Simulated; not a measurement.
Ta3Os: from a trial structure to a relaxed crystal

Computed with DFT PBE, scalar-relativistic, plane waves, PAW. Cutoff 420 eV, Γ-centred k mesh, Gaussian smearing, no spin polarisation in the final step.

Ta3Os was placed on the Ni3Sn (D0_19) structure type (P6_3/mmc, No. 194), with Os in place of Sn, Ta in place of Ni, at a guessed volume.

```
Ta Os
1.0
     5.79091    0.00000    0.00000
    -2.89546    5.01508    0.00000
     0.00000    0.00000    4.64810
Ta Os
6 2
Cartesian
  2.8955 3.3400 1.1620
  -1.4448 4.1776 3.4861
  1.4506 0.8375 1.1620
  0.0000 1.6750 3.4861
  4.3403 0.8375 1.1620
  1.4448 4.1776 3.4861
  0.0000 3.3434 1.1620
  2.8955 1.6717 3.4861
```

Steps on the 3×3×4 mesh (8 atoms). 5 of 6 steps are shown, and the free energy counts from the last. Trial steps that were taken back and renewals of the plane-wave basis can be among the rows.

| step | ΔF (meV/atom) | V (Å³/atom) | P (GPa) | largest force component (eV/Å) |
| --- | --- | --- | --- | --- |
| 1 | 91.5 | 16.87 | 7.61 | 1.010 |
| 2 | 34.2 | 17.83 | -3.69 | 0.809 |
| 3 | 4.9 | 17.60 | -1.11 | 0.369 |
| 4 | 0.7 | 17.48 | 0.55 | 0.053 |
| 6 | 0.0 | 17.53 | -0.05 | 0.000 |

A final relaxation ran on a 12×12×8 mesh. The relaxed crystal, P6_3/mmc (No. 194):

```cif
data_structure
_symmetry_space_group_name_H-M 'P6_3/mmc'
_symmetry_Int_Tables_number 194
_cell_length_a 5.6764
_cell_length_b 5.6764
_cell_length_c 5.0107
_cell_angle_alpha 90.000
_cell_angle_beta 90.000
_cell_angle_gamma 120.000
_cell_volume 139.82
loop_
_atom_site_label
_atom_site_type_symbol
_atom_site_symmetry_multiplicity
_atom_site_Wyckoff_symbol
_atom_site_fract_x
_atom_site_fract_y
_atom_site_fract_z
_atom_site_occupancy
Ta1 Ta 6 h 0.82967 0.65935 0.25000 1
Os1 Os 2 c 0.33333 0.66667 0.25000 1
```

```
Volume per atom          : 17.48 Å³
Density                  : 17.41 g/cm³
Energy over the elements : 0.07 eV/atom
Gap on the 12×12×8 mesh  : 0 eV (a metal)
```

The zero of energy is the elements' standard structures at the same level; no fitted shifts are applied.

The final run used a 12×12×8 mesh on its 8-atom cell and 0.10 eV smearing. For metals, differences of a few meV/atom aren't resolved. Spin–orbit coupling is left out.

A structure relaxed within its symmetry needn't be a true minimum.

Cost: 4 runs of about 2.5 core-minutes in all, on Intel Xeon 6975P-C (Granite Rapids) (shared hosts).